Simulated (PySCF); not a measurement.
C₃H₃ClO₂.
Structure used (PBE0-D3(BJ)/def2-SVP), in Å, numbered top down from 1:
```xyz
9
C3H3ClO2 angstrom
C     -1.3760   -0.0696   -0.0169
O     -0.2408    0.1794   -0.8301
C      0.9049    0.3598   -0.1528
Cl     1.1761    1.8394    0.7282
C      1.8646   -0.5549   -0.1393
O      2.7170   -1.3473   -0.1613
H     -2.2235   -0.2268   -0.6958
H     -1.5832    0.7933    0.6364
H     -1.2251   -0.9674    0.6054
```

Computed, not measured: MP2 and CCSD/aug-cc-pVDZ in PySCF, restricted Hartree–Fock reference, frozen core, non-relativistic, gas phase, PBE0-D3(BJ)/def2-SVP geometry.

E(HF) = -724.53466 Eh.

How large is the problem?

169 basis functions and 54 electrons; 10 orbitals frozen, which leaves o = 17 correlated occupied and v = 142 virtual orbitals. That is o·v = 2414 singles and o·v(o·v + 1)/2 = 2914905 distinct closed-shell doubles amplitudes before symmetry; the costliest CCSD step grows as o²v⁴ = 1.2 × 10^11.

What are the MP2 and CCSD correlation energies?

MP2 -0.9400 Eh and CCSD -0.9725 Eh, which gives totals of -725.47464 and -725.50717 Eh. That is 0.778 eV for each correlated electron at CCSD (2553 kJ/mol in all, 0.134 % of the total energy); MP2 gives 96.7 % of the CCSD value.

What is the T1 diagnostic?

0.0156, below the customary warning level of 0.02. It is the norm of the spatial-orbital singles amplitudes over the root of the number of correlated electrons, so the norm is 0.091.

How does correlation change the dipole moment?

HF gives 2.36 D and CCSD (unrelaxed density) 1.99 D, a change of -0.37 D; the two vectors are 7° apart.

No triples correction and no basis-set extrapolation were made.

One conformer stands for the species.

The PySCF run behind this (9 atoms in its input) took 11 min of wall time on one thread of Arm Neoverse V2, with a peak memory of 3 GiB. The host was shared, so the time is rough.
